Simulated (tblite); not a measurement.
**GFN2-xTB run of C2H2F2S (SMILES F[C@@H]1S[C@@H]1F)**

Aim: the vertical singlet–triplet gap of C2H2F2S at GFN2-xTB, from 2 runs. 

The results are computed with tblite 0.8.0.

28 further runs of the same task are left out: 28 set aside as unsound or not needed.

## Step 1: The structure to begin with

The species is C2H2F2S (7 atoms), meant as a singlet with charge 0. SMILES: `F[C@@H]1S[C@@H]1F`. Geometry: relaxed at GFN2-xTB.

Bond lengths: F1–C2 1.344 Å, C2–S3 1.802 Å, C2–C4 1.487 Å, S3–C4 1.801 Å, C4–F5 1.344 Å, C2–H6 1.087 Å, C4–H7 1.087 Å. Some angles: F1–C2–S3 118.0°, F1–C2–C4 118.5°, S3–C2–C4 65.6°, C2–S3–C4 48.8°, C2–C4–S3 65.6°, C2–C4–F5 118.4°, S3–C4–F5 118.0°, F1–C2–H6 110.6°, S3–C2–H6 117.2°, C4–C2–H6 120.6°.

## Step 2: Energy and forces at GFN2-xTB

Contents of geom.xyz:

```xyz
7

F      1.072620     0.178940    -1.421740
C      0.720700     0.153690    -0.124640
S      0.341730    -1.443680     0.617210
C     -0.713830    -0.040270     0.216680
F     -1.597340    -0.181960    -0.786630
H      1.339390     0.835500     0.452320
H     -1.163270     0.497780     1.046810
```

Contents of job.py:

```python
import json
import numpy as np
from tblite.interface import Calculator
from tblite.interface import symbols_to_numbers

symbols = list(map(str, np.loadtxt("geom.xyz", skiprows=2, usecols=0, dtype=str, ndmin=1)))
numbers = np.array(symbols_to_numbers(symbols))
positions = np.loadtxt("geom.xyz", skiprows=2, usecols=(1, 2, 3), ndmin=2) / 0.52917721

tb = Calculator("GFN2-xTB", numbers, positions, charge=0, uhf=0)
tb.set("verbosity", 0)
tb.set("accuracy", 0.1)
tb.add("spin-polarization", 1.0)
sp = tb.singlepoint()

print(f"Total energy: {sp.get('energy') * 2625.4996:.8f} kJ/mol")
eps = np.atleast_2d(sp.get("orbital-energies")) * 27.211386
occ = np.atleast_2d(sp.get("orbital-occupations"))
filled = occ.sum(axis=0) if eps.shape[0] == 1 else occ[0]
homo = np.nonzero(filled > 0.5)[0].max()
print(f"HOMO {eps[0, homo]:.4f} eV")
if homo + 1 < eps.shape[1]:
    print(f"LUMO {eps[0, homo + 1]:.4f} eV, gap {eps[0, homo + 1] - eps[0, homo]:.4f} eV")
mu = sp.get("dipole") * 2.541746
print(f"dipole: {np.linalg.norm(mu):.4f} D, components " + " ".join(f"{c:.4f}" for c in mu))
q = sp.get("charges")
g = sp.get("gradient")
print("atom     charge      dE/dx        dE/dy        dE/dz   (Eh/bohr)")
for i, s in enumerate(symbols):
    print(f"{s:<2}{i + 1:<3} {q[i]:9.4f} {g[i, 0]:12.7f} {g[i, 1]:12.7f} {g[i, 2]:12.7f}")
print(f"gradient norm {np.linalg.norm(g):.6f} Eh/bohr")
out = {k: np.asarray(sp.get(k)).tolist() for k in ("energy", "gradient", "charges", "dipole", "orbital-energies", "orbital-occupations")}
out.update(symbols=symbols, positions=(positions * 0.529177210903).tolist())
json.dump(out, open("results.json", "w"))
```

Started as:

```
$ python job.py
```

The program printed:

```text
Total energy: -47180.22513741 kJ/mol
HOMO -11.1867 eV
LUMO -7.3773 eV, gap 3.8094 eV
dipole: 3.1887 D, components 0.2737 2.1306 2.3567
atom     charge      dE/dx        dE/dy        dE/dz   (Eh/bohr)
F 1     -0.1884    0.0000065   -0.0000064   -0.0000984
C 2      0.1737   -0.0000788   -0.0000345    0.0001088
S 3     -0.1199   -0.0000793    0.0001389   -0.0000608
C 4      0.1737    0.0003091   -0.0001075    0.0001282
F 5     -0.1885   -0.0000841    0.0000019   -0.0000550
H 6      0.0747   -0.0000090   -0.0000055    0.0000154
H 7      0.0747   -0.0000644    0.0000132   -0.0000381
gradient norm 0.000445 Eh/bohr
```

It took 0.18 s on 1 thread of Intel Xeon at 2.70GHz, shared host.

## Step 3: The triplet

Contents of run.py:

```python
import json
import numpy as np
from tblite.interface import Calculator

symbols = ["F", "C", "S", "C", "F", "H", "H"]
numbers = np.array([9, 6, 16, 6, 9, 1, 1])
positions = np.array([
    [1.072620, 0.178940, -1.421740],
    [0.720700, 0.153690, -0.124640],
    [0.341730, -1.443680, 0.617210],
    [-0.713830, -0.040270, 0.216680],
    [-1.597340, -0.181960, -0.786630],
    [1.339390, 0.835500, 0.452320],
    [-1.163270, 0.497780, 1.046810],
]) / 0.52917721

calculator = Calculator("GFN2-xTB", numbers, positions, charge=0, uhf=2)
calculator.set("verbosity", 0)
calculator.set("accuracy", 0.1)
calculator.add("spin-polarization", 1.0)
wfn = calculator.singlepoint()

print(f"E(total): {wfn.get('energy') * 27.211386:.8f} eV")
eps = np.atleast_2d(wfn.get("orbital-energies")) * 27.211386
occ = np.atleast_2d(wfn.get("orbital-occupations"))
filled = occ.sum(axis=0) if eps.shape[0] == 1 else occ[0]
homo = np.nonzero(filled > 0.5)[0].max()
print("  MO   occupation   energy/eV")
for i in range(max(0, homo - 4), min(eps.shape[1], homo + 5)):
    print(f"{i + 1:4d} {filled[i]:10.4f} {eps[0, i]:12.4f}")
mu = wfn.get("dipole") * 2.541746
print(f"|mu|: {np.linalg.norm(mu):.4f} D, components " + " ".join(f"{c:.4f}" for c in mu))
q = wfn.get("charges")
g = wfn.get("gradient")
print("atom     charge      dE/dx        dE/dy        dE/dz   (Eh/bohr)")
for i, s in enumerate(symbols):
    print(f"{s:<2}{i + 1:<3} {q[i]:9.4f} {g[i, 0]:12.7f} {g[i, 1]:12.7f} {g[i, 2]:12.7f}")
print(f"gradient norm {np.linalg.norm(g):.6f} Eh/bohr")
out = {k: np.asarray(wfn.get(k)).tolist() for k in ("energy", "gradient", "charges", "dipole", "orbital-energies", "orbital-occupations")}
out.update(symbols=symbols, positions=(positions * 0.529177210903).tolist())
json.dump(out, open("results.json", "w"))
```

Started as:

```
$ python run.py
```

The program printed:

```text
E(total): -484.90003181 eV
  MO   occupation   energy/eV
  12     1.0000     -13.6495
  13     1.0000     -12.9918
  14     1.0000     -12.9539
  15     1.0000     -12.5342
  16     1.0000      -7.4225
  17     0.0000      -6.2190
  18     0.0000      -2.9535
  19     0.0000      -2.0554
  20     0.0000      -1.6733
|mu|: 3.0948 D, components 0.4153 1.5653 2.6372
atom     charge      dE/dx        dE/dy        dE/dz   (Eh/bohr)
F 1     -0.2078   -0.0028405   -0.0044377    0.0114460
C 2      0.1092   -0.0295650   -0.0266593    0.0090521
S 3      0.0852   -0.0149201    0.0685490   -0.0240311
C 4      0.1094    0.0362350   -0.0177766   -0.0065074
F 5     -0.2079    0.0085570   -0.0028421    0.0086988
H 6      0.0559    0.0034203   -0.0081414    0.0001900
H 7      0.0560   -0.0008866   -0.0086918    0.0011517
gradient norm 0.096481 Eh/bohr
```

It took 0.22 s on 1 thread of Intel Xeon at 2.70GHz, shared host.

## Step 4: Results

At GFN2-xTB:

```
                                        quantity         value
                           singlet: total energy  -17.97000 Eh
                          singlet: dipole moment        3.19 D
                            singlet: HOMO energy     -11.19 eV
                            singlet: LUMO energy      -7.38 eV
                          singlet: HOMO–LUMO gap       3.81 eV
               singlet: largest force on an atom    0.018 eV/Å
                           triplet: total energy  -17.81975 Eh
                          triplet: dipole moment        3.09 D
  triplet: HOMO energy (as the program lists it)      -7.42 eV
  triplet: LUMO energy (as the program lists it)      -6.22 eV
               triplet: largest force on an atom    3.813 eV/Å
vertical energy of the triplet above the singlet      4.089 eV
```

What this shows: At this shape the triplet lies 4.09 eV (94 kcal/mol) above the singlet. Mulliken charges (singlet) run from -0.19 on F5 to +0.17 on C4.
